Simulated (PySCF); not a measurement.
# doublet SiH2O+: levels of theory compared

We compute a comparison of 6 runs (U-wB97X/def2-TZVPP, UBHLYP/def2-TZVPP, UCAM-B3LYP/def2-TZVPP, UM06-2X/def2-TZVPP, UPBE0/def2-TZVPP, UCCSD(T)/def2-TZVPP) of doublet SiH2O+. Input form: a Python script.

The results are computed with PySCF 2.14.0.

2 further runs of the same task are left out: 2 set aside as unsound or not needed.

**1. The structure to begin with**

The species is SiH2O+ (4 atoms), meant as a doublet with charge +1. As SMILES of the parent species, `O=[SiH2]`. Geometry: relaxed at PBE0-D4/def2-TZVP. That shape belongs to the parent species and isn't relaxed for this state.

Bond lengths: O1–Si2 1.516 Å, Si2–H3 1.485 Å, Si2–H4 1.486 Å. Angles: O1–Si2–H3 124.0°, O1–Si2–H4 124.0°, H3–Si2–H4 111.9°.

**2. A single-point energy at U-wB97X/def2-TZVPP (run 1)**

File geometry.xyz:

```xyz
4
H2OSi
O     -0.283200     0.413500     1.469500
Si    -0.006700     0.009800     0.034900
H      0.439900    -1.346000    -0.376200
H     -0.150000     0.922700    -1.128300
```

File calc.py:

```python
from pyscf import gto, dft

mol = gto.M(
    atom='geometry.xyz',
    verbose=3,
    max_memory=1860,
    spin=1,
    basis='def2-tzvpp',
    charge=1,
)

ks = dft.UKS(mol, xc='wb97x')
ks.conv_tol = 1e-10
ks.grids.level = 5
ks.kernel()
if not ks.converged:
    ks = ks.newton().run(ks.mo_coeff, ks.mo_occ)

energy = ks.e_tot
print('Final energy', energy)
```

Command:

```
$ OMP_NUM_THREADS=1 python calc.py
```

Output:

```text
WARN: HOMO -0.374630631761633 >= LUMO -0.37463063176164

converged SCF energy = -365.523956146563  <S^2> = 0.75713548  2S+1 = 2.0071228
Final energy -365.5239561465629
```

Wall time 35 s (1 thread of Arm Neoverse V1, shared host); peak memory 0.51 GiB.

**3. A single-point energy at UBHLYP/def2-TZVPP (run 2)**

File calc.py:

```python
from pyscf import gto, dft

mol = gto.Mole()
mol.atom = [
    ('O', (-0.283200, 0.413500, 1.469500)),
    ('Si', (-0.006700, 0.009800, 0.034900)),
    ('H', (0.439900, -1.346000, -0.376200)),
    ('H', (-0.150000, 0.922700, -1.128300)),
]
mol.verbose = 4
mol.charge = 1
mol.spin = 1
mol.max_memory = 1860
mol.basis = 'def2-tzvpp'
mol.build()

myscf = dft.UKS(mol)
myscf.xc = 'bhandhlyp'
myscf.grids.level = 5
myscf.conv_tol = 1e-10
myscf.kernel()
if not myscf.converged:
    myscf = myscf.newton().run(myscf.mo_coeff, myscf.mo_occ)

energy = myscf.e_tot
print('Final energy', energy)
```

Command:

```
$ OMP_NUM_THREADS=1 python calc.py
```

Output:

```text
PySCF version 2.14.0

[... 110 lines left out ...]
converged SCF energy = -365.52430219796  <S^2> = 0.75793564  2S+1 = 2.00792
Final energy -365.52430219796037
```

Run time: 24 s. Hardware: 1 thread of Arm Neoverse V1, shared host; peak memory 0.5 GiB.

Runs 3 to 5 aren't shown in full; the table further down has their settings and results.

**4. The energy at UCCSD(T)/def2-TZVPP (run 6)**

File run.py:

```python
from pyscf import gto, cc

mol = gto.M(
    atom='''
O     -0.535170     0.781402     2.776953
Si    -0.012661     0.018519     0.065951
H      0.831291    -2.543571    -0.710915
H     -0.283459     1.743650    -2.132178
''',
    unit='bohr',
    spin=1,
    max_memory=1860,
    charge=1,
    basis='def2-tzvpp',
    verbose=3,
)

mf = mol.UHF()
mf.conv_tol = 1e-10
mf.kernel()
if not mf.converged:
    mf = mf.newton().run(mf.mo_coeff, mf.mo_occ)

mycc = cc.CCSD(mf, frozen=6)
mycc.kernel()
e_t = mycc.ccsd_t()
e_tot = mycc.e_tot + e_t
print('Final energy', e_tot)
```

Command:

```
$ OMP_NUM_THREADS=1 python run.py
```

Output:

```text
converged SCF energy = -364.656746091442  <S^2> = 0.7603695  2S+1 = 2.0103428
E(UCCSD) = -364.9647100441476  E_corr = -0.3079639527055291
UCCSD(T) correction = -0.00966933729324911
Final energy -364.9743793814408
```

Wall time 1.8 min (1 thread of Arm Neoverse V1, shared host); peak memory 3.8 GiB.

**5. Overview of the runs**

| run | level | integration grid | frozen core orbitals | energy (Eh) | HOMO energy (eV) | LUMO energy (eV) | ⟨S²⟩ | wall time |
| --- | --- | --- | --- | --- | --- | --- | --- | --- |
| 1 | U-wB97X/def2-TZVPP | 5 | – | -365.523956 | -20.09 | -10.79 | 0.757 | 35 s |
| 2 | UBHLYP/def2-TZVPP | 5 | – | -365.524302 | -18.98 | -11.36 | 0.758 | 24 s |
| 3 | UCAM-B3LYP/def2-TZVPP | 5 | – | -365.532592 | -19.15 | -12.00 | 0.758 | 33 s |
| 4 | UM06-2X/def2-TZVPP | 5 | – | -365.495427 | -18.90 | -11.71 | 0.758 | 69 s |
| 5 | UPBE0/def2-TZVPP | 5 | – | -365.345720 | -17.74 | -13.13 | 0.758 | 23 s |
| 6 | UCCSD(T)/def2-TZVPP | – | 6 | -364.974379 | -20.98 | -6.70 | 0.760 | 1.8 min |

**6. What came out**

| quantity | value |
| --- | --- |
| run 6: total energy | -364.97438 Eh |
| run 6: HOMO energy (Hartree–Fock orbitals) (highest over α and β) | -20.98 eV |
| run 6: LUMO energy (Hartree–Fock orbitals) (lowest over α and β) | -6.70 eV |
| run 6: correlation energy (6 core orbitals frozen) | -317.6 mEh |
| run 6: (T) correction | -9.67 mEh |
| run 6: ⟨S²⟩ of the reference determinant | 0.760 |
| run 6: T1 diagnostic | 0.030 |

In words: Totals of different functionals can't be ranked against each other. All runs together took 4.9 min, the longest 1.8 min.
